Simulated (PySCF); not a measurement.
# Basis-set dependence of population analyses: `C/C=C\C(F)F`

Species: C4H6F2.
Structure used (PBE0-D3(BJ)/def2-SVP), in Å, numbered top down from 1:
```xyz
12
C4H6F2 angstrom
C      1.6001   -0.2441    0.0219
C      0.5930    0.7796   -0.3816
C     -0.7349    0.6970   -0.2589
C     -1.4749   -0.4593    0.3405
F     -1.1281   -1.6345   -0.2466
F     -2.8038   -0.2884    0.1620
H      1.1500   -1.1315    0.4842
H      2.1721   -0.5827   -0.8577
H      2.3337    0.1908    0.7206
H      0.9954    1.6950   -0.8315
H     -1.3726    1.5228   -0.5874
H     -1.2943   -0.5735    1.4260
```

PBE0 throughout (PySCF), one geometry, spherical d and f functions. The structure is a single PBE0-D3(BJ)/def2-SVP conformer in the gas phase; no vibrational or solvent corrections. Atoms taken as equivalent share a column and are averaged. The first 7 of 9 kinds of atom are listed.

Mulliken charges (e):

```
        basis  functions      C1      C2      C3      C4   F5/F6  H7/H8/H9     H10
     pcSseg-0         66  -0.691  -0.228  -0.324  +0.483  -0.363    +0.252  +0.239
       6-31G*         96  -0.584  -0.107  -0.264  +0.506  -0.324    +0.196  +0.175
      cc-pVDZ        114  -0.047  -0.093  -0.139  +0.416  -0.207    +0.062  +0.028
     def2-SVP        114  -0.032  -0.113  -0.177  +0.476  -0.235    +0.061  +0.046
  aug-cc-pVDZ        192  +0.162  +0.408  +0.522  +1.274  -0.457    -0.076  -0.536
6-311+G(2d,p)        198  -0.641  +0.071  +0.089  +0.141  -0.259    +0.158  +0.116
    def2-TZVP        222  -0.338  -0.106  -0.218  +0.299  -0.194    +0.136  +0.126
      cc-pVTZ        264  -0.268  -0.110  -0.231  +0.377  -0.192    +0.107  +0.128
     IGLO-III        270  -0.362  -0.057  -0.108  +0.297  -0.233    +0.126  +0.105
```

IAO charges (e):

```tsv
basis	functions	C1	C2	C3	C4	F5/F6	H7/H8/H9	H10
pcSseg-0	66	-0.441	-0.109	-0.214	+0.385	-0.281	+0.160	+0.153
6-31G*	96	-0.425	-0.105	-0.209	+0.442	-0.298	+0.153	+0.147
cc-pVDZ	114	-0.425	-0.106	-0.213	+0.439	-0.299	+0.154	+0.149
def2-SVP	114	-0.416	-0.102	-0.209	+0.441	-0.300	+0.151	+0.145
aug-cc-pVDZ	192	-0.435	-0.108	-0.218	+0.443	-0.309	+0.158	+0.154
6-311+G(2d,p)	198	-0.437	-0.108	-0.218	+0.442	-0.310	+0.159	+0.154
def2-TZVP	222	-0.437	-0.108	-0.218	+0.450	-0.310	+0.158	+0.153
cc-pVTZ	264	-0.438	-0.109	-0.218	+0.449	-0.308	+0.158	+0.153
IGLO-III	270	-0.439	-0.109	-0.219	+0.445	-0.310	+0.159	+0.155
```

Hirshfeld charges (e):

| basis | functions | C1 | C2 | C3 | C4 | F5/F6 | H7/H8/H9 | H10 |
| --- | --- | --- | --- | --- | --- | --- | --- | --- |
| pcSseg-0 | 66 | -0.101 | -0.017 | -0.080 | +0.152 | -0.110 | +0.043 | +0.047 |
| 6-31G* | 96 | -0.098 | -0.026 | -0.080 | +0.148 | -0.107 | +0.043 | +0.049 |
| cc-pVDZ | 114 | -0.108 | -0.024 | -0.083 | +0.138 | -0.097 | +0.046 | +0.049 |
| def2-SVP | 114 | -0.111 | -0.023 | -0.083 | +0.144 | -0.102 | +0.047 | +0.050 |
| aug-cc-pVDZ | 192 | -0.121 | -0.029 | -0.086 | +0.138 | -0.105 | +0.051 | +0.055 |
| 6-311+G(2d,p) | 198 | -0.113 | -0.029 | -0.086 | +0.140 | -0.108 | +0.049 | +0.054 |
| def2-TZVP | 222 | -0.117 | -0.028 | -0.084 | +0.138 | -0.105 | +0.050 | +0.054 |
| cc-pVTZ | 264 | -0.118 | -0.027 | -0.084 | +0.138 | -0.102 | +0.049 | +0.053 |
| IGLO-III | 270 | -0.121 | -0.028 | -0.085 | +0.138 | -0.105 | +0.051 | +0.055 |

ESP-fitted charges (e):

```json
{"basis": "pcSseg-0", "functions": "66", "C1": "-0.332", "C2": "+0.003", "C3": "-0.466", "C4": "+0.771", "F5/F6": "-0.311", "H7/H8/H9": "+0.117", "H10": "+0.117"}
{"basis": "6-31G*", "functions": "96", "C1": "-0.242", "C2": "-0.037", "C3": "-0.325", "C4": "+0.425", "F5/F6": "-0.201", "H7/H8/H9": "+0.093", "H10": "+0.108"}
{"basis": "cc-pVDZ", "functions": "114", "C1": "-0.200", "C2": "-0.047", "C3": "-0.337", "C4": "+0.501", "F5/F6": "-0.223", "H7/H8/H9": "+0.083", "H10": "+0.106"}
{"basis": "def2-SVP", "functions": "114", "C1": "-0.197", "C2": "-0.035", "C3": "-0.359", "C4": "+0.542", "F5/F6": "-0.238", "H7/H8/H9": "+0.082", "H10": "+0.103"}
{"basis": "aug-cc-pVDZ", "functions": "192", "C1": "-0.229", "C2": "-0.014", "C3": "-0.393", "C4": "+0.543", "F5/F6": "-0.244", "H7/H8/H9": "+0.091", "H10": "+0.106"}
{"basis": "6-311+G(2d,p)", "functions": "198", "C1": "-0.245", "C2": "-0.019", "C3": "-0.392", "C4": "+0.527", "F5/F6": "-0.242", "H7/H8/H9": "+0.096", "H10": "+0.111"}
{"basis": "def2-TZVP", "functions": "222", "C1": "-0.242", "C2": "-0.010", "C3": "-0.391", "C4": "+0.514", "F5/F6": "-0.233", "H7/H8/H9": "+0.094", "H10": "+0.105"}
{"basis": "cc-pVTZ", "functions": "264", "C1": "-0.227", "C2": "-0.026", "C3": "-0.356", "C4": "+0.480", "F5/F6": "-0.223", "H7/H8/H9": "+0.090", "H10": "+0.105"}
{"basis": "IGLO-III", "functions": "270", "C1": "-0.219", "C2": "-0.020", "C3": "-0.377", "C4": "+0.497", "F5/F6": "-0.232", "H7/H8/H9": "+0.089", "H10": "+0.105"}
```

Some averages cover members that differ in this geometry, most widely: H7/H8/H9, Mulliken in aug-cc-pVDZ -0.210 to -0.007; F5/F6, Mulliken in 6-311+G(2d,p) -0.276 to -0.242; F5/F6, ESP-fitted in pcSseg-0 -0.325 to -0.296; F5/F6, Mulliken in aug-cc-pVDZ -0.469 to -0.444 e.

Problem. Which scheme is steadiest as the basis changes?

Solution. Largest range over the bases for any column: Hirshfeld 0.02 e, IAO 0.07 e, ESP-fitted 0.35 e, Mulliken 1.13 e. Hirshfeld charges move least and Mulliken charges most, counted in e.

Problem. How much do the charges still move between the two largest bases, cc-pVTZ and IGLO-III?

Solution. At most, over all atoms: Mulliken 0.123 e, IAO 0.003 e, Hirshfeld 0.004 e, ESP-fitted 0.021 e.

Problem. What do the same runs give for the total energy, the frontier levels and the dipole moment?

Solution. 
```json
{"basis": "pcSseg-0", "energy (Eh)": "-354.5031", "HOMO (eV)": "-7.96", "LUMO (eV)": "-0.27", "μ (D)": "2.77"}
{"basis": "6-31G*", "energy (Eh)": "-355.3074", "HOMO (eV)": "-7.49", "LUMO (eV)": "0.13", "μ (D)": "2.25"}
{"basis": "cc-pVDZ", "energy (Eh)": "-355.3357", "HOMO (eV)": "-7.63", "LUMO (eV)": "-0.08", "μ (D)": "2.32"}
{"basis": "def2-SVP", "energy (Eh)": "-355.0526", "HOMO (eV)": "-7.72", "LUMO (eV)": "-0.17", "μ (D)": "2.41"}
{"basis": "aug-cc-pVDZ", "energy (Eh)": "-355.3641", "HOMO (eV)": "-7.79", "LUMO (eV)": "-0.46", "μ (D)": "2.54"}
{"basis": "6-311+G(2d,p)", "energy (Eh)": "-355.4306", "HOMO (eV)": "-7.81", "LUMO (eV)": "-0.45", "μ (D)": "2.59"}
{"basis": "def2-TZVP", "energy (Eh)": "-355.4643", "HOMO (eV)": "-7.78", "LUMO (eV)": "-0.35", "μ (D)": "2.47"}
{"basis": "cc-pVTZ", "energy (Eh)": "-355.4491", "HOMO (eV)": "-7.74", "LUMO (eV)": "-0.28", "μ (D)": "2.40"}
{"basis": "IGLO-III", "energy (Eh)": "-355.4716", "HOMO (eV)": "-7.80", "LUMO (eV)": "-0.42", "μ (D)": "2.53"}
```

The dipole is fixed by the density alone, so its range of 0.52 D shows that the density itself changes with the basis, not only its division among atoms.

Cost: 9 timed runs behind this (inputs of 12 atoms) took 4.6 to 29 s of wall time each (median 18 s), on one thread of Arm Neoverse V1. For example: PBE0/pcSseg-0 NMR shielding, 4.6 s; PBE0/def2-SVP NMR shielding, 7.9 s; PBE0/cc-pVDZ NMR shielding, 8.2 s; PBE0/6-311+G(2d,p) NMR shielding, 19 s; PBE0/def2-TZVP NMR shielding, 23 s; PBE0/IGLO-III NMR shielding, 29 s. Each time covers all that its run computed. The hosts were shared, so the times are rough.
